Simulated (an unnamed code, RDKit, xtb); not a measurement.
Species: BF$_{3}$, net charge 0, singlet state. SMILES: FB(F)F

Atoms: B1, F2, F3, F4. Bonds: B1-F2, B1-F3, B1-F4.

Optimised bond lengths (Å) and angles (degrees) at several levels: UFF with RDKit; GFN1-xTB with xtb; GFN2-xTB with xtb; PBE/def2-TZVP with the unnamed code; r2SCAN/def2-TZVP with the unnamed code; B3LYP-D3(BJ)/def2-TZVP with the unnamed code; PBE0/def2-TZVP with the unnamed code.

| coordinate | UFF | GFN1-xTB | GFN2-xTB | PBE/def2-TZVP | r2SCAN/def2-TZVP | B3LYP-D3(BJ)/def2-TZVP | PBE0/def2-TZVP |
|---|---|---|---|---|---|---|---|
| B1-F2 | 1.444 | 1.311 | 1.300 | 1.325 | 1.314 | 1.316 | 1.311 |
| F2-B1-F3 | 120.0 | 120.0 | 120.0 | 120.0 | 120.0 | 120.0 | 120.0 |
